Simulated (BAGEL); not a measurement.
# BPH4 (SMILES BP) at HF/def2-SVPD (density fitting with qzvpp-jkfit, Cartesian functions)

What is the vertical electron affinity of BPH4 at HF/def2-SVPD (density fitting with qzvpp-jkfit, Cartesian functions)? 

The calculation is run with BAGEL 1.2.2.

5 further runs of the same task are left out: 2 that didn't finish, 3 set aside as unsound or not needed.

## Step 1: The structure to begin with

BPH4 has 6 atoms, charge 0, and is taken as a singlet. SMILES: `BP`. The coordinates come from a GFN2-xTB relaxation.

Bond lengths: B1–P2 1.841 Å, B1–H3 1.169 Å, B1–H4 1.169 Å, P2–H5 1.378 Å, P2–H6 1.378 Å. Angles: B1–P2–H5 103.7°, B1–P2–H6 103.7°, P2–B1–H3 119.5°, P2–B1–H4 119.5°, H5–P2–H6 96.8°, H3–B1–H4 120.3°.

## Step 2: The energy at HF/def2-SVPD (density fitting with qzvpp-jkfit, Cartesian functions)

hf.json

```json
{ "bagel": [

{
  "title": "molecule",
  "basis": "def2-svpd.json",
  "df_basis": "qzvpp-jkfit",
  "angstrom": true,
  "cartesian": true,
  "geometry": [
    { "atom": "B", "xyz": [    0.002660,   -0.867960,    0.118880 ] },
    { "atom": "P", "xyz": [    0.378740,    0.928770,    0.259630 ] },
    { "atom": "H", "xyz": [   -0.777460,   -1.351190,    0.842930 ] },
    { "atom": "H", "xyz": [    0.659230,   -1.540870,   -0.575930 ] },
    { "atom": "H", "xyz": [    0.599110,    1.319050,   -1.043720 ] },
    { "atom": "H", "xyz": [   -0.862270,    1.512200,    0.398210 ] }
  ]
},
{ "title": "hf" },
{ "title": "print", "file": "orbitals.molden", "orbitals": true }

]}
```

The basis set def2-SVPD is read from a file made from the Basis Set Exchange's data (not shown).

Started as:

```
$ BAGEL_NUM_THREADS=1 BAGEL hf.json > hf.out
```

Standard output:

```text
* using 1 threads per process

  ===============================================================
  ===============================================================

  Cartesian basis functions are used
  *** Geometry ***

  { "atom" : "B", "xyz" : [      0.005027,     -1.640207,      0.224651 ] },
  { "atom" : "P", "xyz" : [      0.715715,      1.755121,      0.490630 ] },
  { "atom" : "H", "xyz" : [     -1.469186,     -2.553379,      1.592907 ] },
  { "atom" : "H", "xyz" : [      1.245764,     -2.911822,     -1.088350 ] },
  { "atom" : "H", "xyz" : [      1.132154,      2.492643,     -1.972345 ] },
  { "atom" : "H", "xyz" : [     -1.629454,      2.857644,      0.752508 ] },

  Number of auxiliary basis functions:      324

  Since a DF basis is specified, we compute 2- and 3-index integrals:
    o Being stored without compression. Storage requirement is 0.017 GB

  Number of basis functions:       80
  Number of electrons      :       24

    * METHOD: MOLECULE                             0.07

  *** RHF ***

  === Nuclear Repulsion ===
    46.9148282350

      * DIIS with orbital gradients will be used.

  === RHF iteration (def2-svpd.json) ===
      0       -346.97421216          0.08306865           0.02
      1       -352.56542019          0.11289831           0.02
      2       -365.28681035          0.08274624           0.02
      3       -366.09575764          0.06729856           0.02
      4       -366.96591605          0.04214354           0.02
      5       -367.46446566          0.01838076           0.02
      6       -367.59985435          0.00241798           0.02
      7       -367.60426791          0.00111890           0.02
      8       -367.60546664          0.00038483           0.02
      9       -367.60562058          0.00011541           0.02
     10       -367.60562821          0.00004311           0.02
     11       -367.60562995          0.00001213           0.02
     12       -367.60563008          0.00000336           0.02
     13       -367.60563009          0.00000080           0.02
     14       -367.60563010          0.00000024           0.02
     15       -367.60563010          0.00000005           0.02
     16       -367.60563010          0.00000001           0.02
     17       -367.60563010          0.00000000           0.02
    * SCF iteration converged.

    * Permanent dipole moment:
           (    0.220791,    -0.008225,     0.224708) a.u.

    * METHOD: HF                                   0.33

    * METHOD: PRINT                                0.01

  ===============================================================
```

Run time: 0.58 s. Hardware: 1 thread of Arm Neoverse V2, shared host.

## Step 3: The doublet anion

input.json

```json
{ "bagel" : [

{
  "title" : "molecule",
  "basis" : "def2-svpd.json",
  "df_basis" : "qzvpp-jkfit",
  "angstrom" : "true",
  "cartesian" : "true",
  "geometry" : [
    { "atom" : "B", "xyz" : [    0.002660,   -0.867960,    0.118880 ] },
    { "atom" : "P", "xyz" : [    0.378740,    0.928770,    0.259630 ] },
    { "atom" : "H", "xyz" : [   -0.777460,   -1.351190,    0.842930 ] },
    { "atom" : "H", "xyz" : [    0.659230,   -1.540870,   -0.575930 ] },
    { "atom" : "H", "xyz" : [    0.599110,    1.319050,   -1.043720 ] },
    { "atom" : "H", "xyz" : [   -0.862270,    1.512200,    0.398210 ] }
  ]
},
{ "title" : "rohf", "charge" : -1, "nopen" : 1 },
{ "title" : "print", "file" : "orbitals.molden", "orbitals" : "true" }

]}
```

The basis set def2-SVPD is read from a file made from the Basis Set Exchange's data (not shown).

Started as:

```
$ BAGEL_NUM_THREADS=1 BAGEL input.json > input.out
```

Standard output:

```text
* using 1 threads per process

  ===============================================================
  ===============================================================

  Cartesian basis functions are used
  *** Geometry ***

  { "atom" : "B", "xyz" : [      0.005027,     -1.640207,      0.224651 ] },
  { "atom" : "P", "xyz" : [      0.715715,      1.755121,      0.490630 ] },
  { "atom" : "H", "xyz" : [     -1.469186,     -2.553379,      1.592907 ] },
  { "atom" : "H", "xyz" : [      1.245764,     -2.911822,     -1.088350 ] },
  { "atom" : "H", "xyz" : [      1.132154,      2.492643,     -1.972345 ] },
  { "atom" : "H", "xyz" : [     -1.629454,      2.857644,      0.752508 ] },

  Number of auxiliary basis functions:      324

  Since a DF basis is specified, we compute 2- and 3-index integrals:
    o Being stored without compression. Storage requirement is 0.017 GB

  Number of basis functions:       80
  Number of electrons      :       24

    * METHOD: MOLECULE                             0.07

  *** Open-shell HF ***

  === Nuclear Repulsion ===
    46.9148282350

      * DIIS with orbital gradients will be used.

  === ROHF iteration (def2-svpd.json) ===
      0       -344.25046908          0.17244685           0.04
      1       -351.91219638          0.22351762           0.04
      2       -355.17967021          0.19242282           0.04
      3       -366.64119738          0.09127766           0.04
      4       -367.51243779          0.01794873           0.04
      5       -367.55186211          0.00744600           0.04
      6       -367.56461556          0.00250292           0.04
      7       -367.56756609          0.00081095           0.04
      8       -367.56804180          0.00033180           0.04
      9       -367.56814012          0.00014247           0.04
     10       -367.56816677          0.00006525           0.04
     11       -367.56817023          0.00003457           0.04
     12       -367.56817312          0.00001555           0.04
     13       -367.56817386          0.00000721           0.04
     14       -367.56817414          0.00000281           0.04
     15       -367.56817410          0.00000136           0.04
     16       -367.56817405          0.00000073           0.04
     17       -367.56817405          0.00000036           0.04
     18       -367.56817405          0.00000018           0.04
     19       -367.56817405          0.00000007           0.04
     20       -367.56817406          0.00000003           0.04
     21       -367.56817406          0.00000001           0.04
    * SCF iteration converged.

    * S^2 (ROHF) is 0.7500

    * Permanent dipole moment:
           (   -0.029960,    -1.284022,     0.141354) a.u.

    * METHOD: ROHF                                 0.83

    * METHOD: PRINT                                0.01

  ===============================================================
```

Run time: 1.1 s. Hardware: 1 thread of Arm Neoverse V2, shared host.

## Step 4: Outcome

Level: HF/def2-SVPD (density fitting with qzvpp-jkfit, Cartesian functions).

| quantity | value |
| --- | --- |
| singlet BPH4: total energy | -367.60563 Eh |
| singlet BPH4: dipole moment | 0.80 D |
| singlet BPH4: HOMO energy | -9.96 eV |
| singlet BPH4: LUMO energy | 1.71 eV |
| singlet BPH4: HOMO–LUMO gap | 11.66 eV |
| doublet anion: total energy | -367.56817 Eh |
| doublet anion: ⟨S²⟩ | 0.750 |
| vertical electron affinity (to the doublet anion) | -1.019 eV |

**Reading.** The anion lies 1.02 eV (98 kJ/mol) above the neutral: the electron isn't bound at this level, and such a value depends on the basis. Hartree–Fock misses the correlation that binds many anions.
